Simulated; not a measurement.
# C2H3 (doublet): inputs that go wrong at a displaced geometry (v2)

3 inputs are run for C2H3 (doublet) as typed; the log has to tell whether the result can be used and what must change.

Program: an electronic-structure code, Gaussian basis. Level of theory: the settings change from run to run. These are calculated values, not measurements.

17 further runs of the same task are left out: 6 that didn't finish, 11 set aside as unsound or not needed. Runs told in other sessions of the task aren't counted.

## 1. What is computed

The geometry is a PBE0/def2-TZVP stationary point (not a proven minimum) with its atoms shifted at random (size 0.100 Å).

5 atoms, charge 0, spin multiplicity 2.

Atoms are counted from 1 here; the program's logs count them from 0.

Bond lengths: C1–C2 1.427 Å, C1–H3 1.033 Å, C1–H4 1.046 Å, C1–H5 1.183 Å. Angles: C2–C1–H3 98.3°, C2–C1–H4 118.0°, C2–C1–H5 109.1°, H3–C1–H4 108.7°, H3–C1–H5 109.6°, H4–C1–H5 112.1°.

## 2. Try 1

Contents of in.yaml:

```yaml
crystal:
  periodic: [false, false, false]
  atoms:
    - {symbol: C, position_ang: [0.068964, 0.003803, 0.591584]}
    - {symbol: C, position_ang: [-0.109580, 0.012177, -0.824494]}
    - {symbol: H, position_ang: [1.101843, -0.020251, 0.611503]}
    - {symbol: H, position_ang: [-0.257402, 0.837410, 1.133377]}
    - {symbol: H, position_ang: [-0.360466, -1.007574, 1.030494]}
basis:
  gaussian: {orbitals: cc-pVDZ}
magnetization: {spin_polarized: false, initial_magnetization: 1}
hamiltonian: {xc: r2scan}
correlation: {method: fic_mrcisd_q, electrons: outside_noble_gas, active_space: {window: {electrons: 3, orbitals: 3}}}
```

On the command line:

```console
> dft run in.yaml --threads 1 --pin off --events-out ev --progress --plain --max-ram 2393MiB
```

What it wrote:

```text
Error: invalid value for `correlation.active_space`: it starts from restricted Hartree–Fock orbitals; set hamiltonian.xc: hf without magnetization.spin_polarized
```

Wall time 0.03 s (1 thread of AMD EPYC 9B45, shared host).

Diagnosis: The run was refused. An active space is asked on a functional's orbitals. To mend it, start from Hartree-Fock.

## 3. Try 2

Contents of in.yaml:

```yaml
crystal:
  periodic: [false, false, false]
  atoms:
    - {symbol: C, position_ang: [0.068964, 0.003803, 0.591584]}
    - {symbol: C, position_ang: [-0.109580, 0.012177, -0.824494]}
    - {symbol: H, position_ang: [1.101843, -0.020251, 0.611503]}
    - {symbol: H, position_ang: [-0.257402, 0.837410, 1.133377]}
    - {symbol: H, position_ang: [-0.360466, -1.007574, 1.030494]}
basis:
  gaussian: {orbitals: STO-3G}
magnetization: {spin_polarized: false, initial_magnetization: 1}
hamiltonian: {xc: {name: r2SCAN}}
correlation: {method: qcisd_t, electrons: outside_noble_gas}
scf: {omitted_lower_state_checks: [cluster_reference]}
output: {forces: true}
```

Launched as before.

What it wrote:

```text
Error: YAML parse error: error: line 13 column 23: unknown variant `qcisd_t`, expected one of mp2, rpa, ccsd, ccsd_t, bccd, bccd_t, ccsdt, ccsdt_q, ccsdt_q_b, ccsdtq, fci, sc_nevpt2, fic_nevpt4_sd, fic_mrcisd_q, fic_mrcisd_q_relaxed
  --> <input>:13:23
   |
11 | magnetization: {spin_polarized: false, initial_magnetization: 1}
12 | hamiltonian: {xc: {name: r2SCAN}}
13 | correlation: {method: qcisd_t, electrons: outside_noble_gas}
   |                       ^ unknown variant `qcisd_t`, expected one of mp2, rpa, ccsd, ccsd_t, bccd, bccd_t, ccsdt, ccsdt_q, ccsdt_q_b, ccsdtq, fci, sc_nevpt2, fic_nevpt4_sd, fic_mrcisd_q, fic_mrcisd_q_relaxed
14 | scf: {omitted_lower_state_checks: [cluster_reference]}
15 | output: {forces: true}
   |
```

Run time: 0.03 s. Hardware: 1 thread of AMD EPYC 9B45, shared host.

**Diagnosis.** The run was refused. The method's name isn't one that the program knows. Cure: name one from the list in the message.

## 4. Try 3

Contents of in.yaml:

```yaml
crystal:
  periodic: [false, false, false]
  atoms:
    - {symbol: C, position_ang: [0.068964, 0.003803, 0.591584]}
    - {symbol: C, position_ang: [-0.109580, 0.012177, -0.824494]}
    - {symbol: H, position_ang: [1.101843, -0.020251, 0.611503]}
    - {symbol: H, position_ang: [-0.257402, 0.837410, 1.133377]}
    - {symbol: H, position_ang: [-0.360466, -1.007574, 1.030494]}
basis:
  gaussian: {orbitals: cc-pVDZ}
magnetization: {spin_polarized: false, initial_magnetization: 1}
correlation: {method: fic_mrcisd_q, electrons: outside_noble_gas}
scf: {omitted_lower_state_checks: [cluster_reference]}
```

The command is unchanged.

What it wrote:

```text
Error: this correlation method needs an active space: name one as the reference
```

Wall time 0.03 s (1 thread of AMD EPYC 9B45, shared host).

**Diagnosis.** The run was refused. This method needs an active space and has none. Cure: add an active_space block.

## 5. How the runs ended

```tsv
try	level	ended	cause	time
1	MRCISD+Q(3,3)/cc-pVDZ	refused	an active space is asked on a functional's orbitals	0.03 s
2	'qcisd_t'/STO-3G	refused	the method's name isn't one that the program knows	0.03 s
3	'fic_mrcisd_q'/cc-pVDZ	refused	this method needs an active space and has none	0.03 s
```

3 refused.
